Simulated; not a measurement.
A made-up structure of C$_{3}$H$_{5}$O (charge +1), closed shell:

```json
{"atom": "C1", "x (Å)": "-0.6340", "y (Å)": "0.2426", "z (Å)": "-0.7099"}
{"atom": "C2", "x (Å)": "0.7063", "y (Å)": "0.4134", "z (Å)": "-0.0803"}
{"atom": "C3", "x (Å)": "-0.0902", "y (Å)": "-0.5267", "z (Å)": "0.6145"}
{"atom": "O4", "x (Å)": "-1.3307", "y (Å)": "-0.5293", "z (Å)": "-0.1671"}
{"atom": "H5", "x (Å)": "-1.0895", "y (Å)": "0.5812", "z (Å)": "-1.4296"}
{"atom": "H6", "x (Å)": "0.9567", "y (Å)": "1.4396", "z (Å)": "0.4379"}
{"atom": "H7", "x (Å)": "1.6536", "y (Å)": "0.0329", "z (Å)": "-0.6654"}
{"atom": "H8", "x (Å)": "0.2701", "y (Å)": "-1.5445", "z (Å)": "0.4372"}
{"atom": "H9", "x (Å)": "-0.4422", "y (Å)": "-0.1092", "z (Å)": "1.5627"}
```

It is relaxed with PBE-D4/def2-SVP and then PBE0-D4/def2-TZVP. Atoms count as bonded within 1.22 times the sum of their covalent radii (H–H: 0.88 Å). The end point is not checked to be a true minimum.

(1) Does its bonding change? (A judgement: the text doesn't fix the answer.)

Results:

(1) The calculation gives: Yes. Formed: none; broken: C1–C3.

Where it ends: The first stage lowers the energy by 3.95 eV in 7 steps. It ends as C₃H₅O ([CH]1[CH2][CH2][O]1), total charge +1:
```tsv
atom	x (Å)	y (Å)	z (Å)
C1	-0.6218	0.3644	-0.8578
C2	0.6452	0.4185	-0.1256
C3	-0.0492	-0.6251	0.7659
O4	-1.2329	-0.4872	-0.1582
H5	-1.0804	0.8243	-1.7340
H6	0.8710	1.3915	0.3218
H7	1.5168	0.0891	-0.6998
H8	0.3052	-1.6522	0.7227
H9	-0.3539	-0.3232	1.7651
```

Labels in which every atom is bracketed show which atoms are joined, not bond orders.

For scale, one of the runs: PBE0-D4/def2-TZVP relaxation, 154 basis functions, launched by `dft run in.yaml --threads 2 --pin off --events-out ev --progress --plain --max-ram 4352MiB`. Hardware: 2 CPU threads of an Arm Neoverse V1, shared host. Wall time about 15 s.
